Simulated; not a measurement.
Stretching the C1–H2 bond in CH3 (SMILES [CH3]) (multiplicity 2 held, fragments rigid). Energies count from the point at 1.079 Å.
Geometry at that point (charge 0, multiplicity 2):
```xyz
4

C      0.000     0.000     0.000
H      1.069    -0.146    -0.002
H     -0.661    -0.853     0.005
H     -0.408     0.999    -0.002
```

Signs of static correlation in cc-pVTZ, with CASSCF(3,3), from runs.

```
R (Å)  T1 of restricted CCSD  ⟨S²⟩ of UHF  largest double amplitude of restricted CCSD  weight of the CASSCF reference in MRCISD  CASSCF natural occupations
-----  ---------------------  -----------  -------------------------------------------  ----------------------------------------  --------------------------
0.863                  0.013        0.760                                        0.034                                     0.947              1.99 1.00 0.01
0.971                  0.014        0.760                                        0.035                                     0.946              1.99 1.00 0.01
1.079                  0.014        0.762                                        0.037                                     0.946              1.98 1.00 0.02
1.187                  0.015        0.764                                        0.038                                     0.945              1.97 1.00 0.03
1.295                  0.016        0.768                                        0.037                                     0.945              1.96 1.00 0.04
1.457                  0.019        0.792                                          ___                                     0.945              1.94 1.00 0.06
1.619                  0.023        0.929                                        0.096                                     0.945              1.90 1.00 0.10
1.888                    ___        1.343                                        0.191                                     0.945              1.80 1.00 0.20
2.158                  0.060        1.571                                        0.288                                     0.947              1.64 1.00 0.36
2.482                  0.134        1.688                                        0.351                                     0.948              1.43 1.00 0.57
2.913                  0.276        1.742                                        0.186                                     0.949              1.23 1.00 0.77
3.453                  0.354        1.759                                        0.051                                     0.949              1.10 1.00 0.90
```

**Question.** Fill in the missing entries.

**Answer.** 
- 1.457, largest double amplitude of restricted CCSD: 0.050
- 1.888, T1 of restricted CCSD: 0.035

Doubts at one or more of the structures used: a restricted determinant that unrestricted orbitals would lower (RO-CCSD(T)/cc-pVTZ); T1 above 0.05 (RO-CCSD(T)/cc-pVTZ, U-CCSD(T)/cc-pVTZ); other coupled-cluster roots lie near (RO-CCSD(T)/cc-pVTZ); a spin-contaminated determinant (U-CCSD(T)/cc-pVTZ).
